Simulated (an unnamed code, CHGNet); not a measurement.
For SrMoO4 (I4₁/a, No. 88), the machine-learned potential CHGNet-r²SCAN (trained on r²SCAN data) gives:

| Property | Value |
|---|---|
| equilibrium lattice constant a | 5.418 Å |
| lattice parameter c | 11.930 Å |

### Question
What does r²SCAN (plane waves, PAW; the unnamed code) give for the same quantities?

### Answer

- lattice constant a: 5.410 Å (falls by 0.1 %)
- lattice parameter c: 11.991 Å (rises by 0.5 %)

Changes are worked out from the printed values.

Unless a cell is named, each level is at its own relaxed cell (CHGNet-r²SCAN 14.59, r²SCAN 14.63 Å³/atom).

The unnamed code's density-functional and Hartree–Fock values are scalar-relativistic unless marked +SOC, with PAW data made under PBE.
